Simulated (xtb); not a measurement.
xtb input (GFN2-xTB):

```bash
xtb mol.xyz --gfn 2 --sp --chrg 0 --uhf 1
```
mol.xyz:
```
7

C     -0.00973717     0.14109779    -1.26067338
Si     0.00458397    -0.06712142     0.56953855
H     -0.92502358     0.27576638    -1.82585964
H      0.89715728     0.17658197    -1.85330504
H     -0.01250272     1.24978383     1.26161923
H     -1.19315147    -0.82096845     1.01280927
H      1.22776798    -0.78805063     0.99523664
```

End of the output:

```
         :::::::::::::::::::::::::::::::::::::::::::::::::::::
         ::                     SUMMARY                     ::
         :::::::::::::::::::::::::::::::::::::::::::::::::::::
         :: total energy              -6.322725984800 Eh    ::
         :: gradient norm              0.014723045756 Eh/a0 ::
         :: HOMO-LUMO gap              4.802070809090 eV    ::
         ::.................................................::
         :: SCC energy                -6.399101697684 Eh    ::
         :: -> isotropic ES            0.010171278615 Eh    ::
         :: -> anisotropic ES          0.003413656004 Eh    ::
         :: -> anisotropic XC          0.007633740683 Eh    ::
         :: -> dispersion             -0.002718410367 Eh    ::
         :: repulsion energy           0.076375712884 Eh    ::
         :: add. restraining           0.000000000000 Eh    ::
         :: total charge               0.000000000000 e     ::
         :::::::::::::::::::::::::::::::::::::::::::::::::::::

           -------------------------------------------------
          |                Property Printout                |
           -------------------------------------------------

    * Orbital Energies and Occupations

         #    Occupation            Energy/Eh            Energy/eV
      -------------------------------------------------------------
         1        2.0000           -0.7035557             -19.1447
         2        2.0000           -0.5539748             -15.0744
         3        2.0000           -0.4740393             -12.8993
         4        2.0000           -0.4202899             -11.4367
         5        2.0000           -0.4175340             -11.3617
         6        2.0000           -0.4148632             -11.2890
         7        1.0000           -0.3406758              -9.2703 (HOMO)
         8                         -0.1642030              -4.4682 (LUMO)
         9                         -0.1619426              -4.4067
        10                         -0.1517818              -4.1302
        11                         -0.0611309              -1.6635
        12                         -0.0361669              -0.9842
        13                          0.1549191               4.2156
        14                          0.2719762               7.4008
        15                          0.3889068              10.5827
Note: The following floating-point exceptions are signalling: IEEE_DENORMAL
normal termination of xtb
        16                          0.5816520              15.8276
        17                          0.6528283              17.7644
        18                          0.6591701              17.9369
      -------------------------------------------------------------
                  HL-Gap            0.1764729 Eh            4.8021 eV
             Fermi-level           -0.3151045 Eh           -8.5744 eV

     #   Z          covCN         q      C6AA      α(0)
     1   6 C        2.732    -0.174    32.521     9.336
     2  14 Si       3.617     0.420    99.857    19.179
     3   1 H        0.925     0.040     2.444     2.445
     4   1 H        0.925     0.041     2.437     2.441
     5   1 H        0.911    -0.100     5.582     3.696
     6   1 H        0.912    -0.112     6.019     3.838
     7   1 H        0.913    -0.114     6.097     3.862

 Mol. C6AA /au·bohr⁶  :        674.646972
 Mol. C8AA /au·bohr⁸  :      22676.104322
 Mol. α(0) /au        :         44.797545

Wiberg/Mayer (AO) data.
largest (>0.10) Wiberg bond orders for each atom

 ---------------------------------------------------------------------------
     #   Z sym  total        # sym  WBO       # sym  WBO       # sym  WBO
 ---------------------------------------------------------------------------
     1   6 C    3.240 --     2 Si   1.122     3 H    0.990     4 H    0.990
     2  14 Si   3.785 --     1 C    1.122     7 H    0.891     6 H    0.888
                             5 H    0.871
     3   1 H    0.998 --     1 C    0.990
     4   1 H    0.998 --     1 C    0.990
     5   1 H    0.989 --     2 Si   0.871
     6   1 H    0.987 --     2 Si   0.888
     7   1 H    0.987 --     2 Si   0.891
 ---------------------------------------------------------------------------

Topologies differ in total number of bonds
Writing topology from bond orders to xtbtopo.mol

molecular dipole:
                 x           y           z       tot (Debye)
 q only:       -0.004       0.042      -0.084
   full:       -0.007       0.076      -0.229       0.614
molecular quadrupole (traceless):
                xx          xy          yy          xz          yz          zz
 q only:        0.045      -0.008      -0.147      -0.018       0.032       0.102
  q+dip:        0.432      -0.082      -1.092      -0.034      -0.125       0.660
   full:        0.228      -0.051      -0.685      -0.017      -0.135       0.456

           -------------------------------------------------
          | TOTAL ENERGY               -6.322725984800 Eh   |
          | GRADIENT NORM               0.014723045756 Eh/α |
          | HOMO-LUMO GAP               4.802070809090 eV   |
           -------------------------------------------------

------------------------------------------------------------------------
------------------------------------------------------------------------
 total:
 SCF:
```
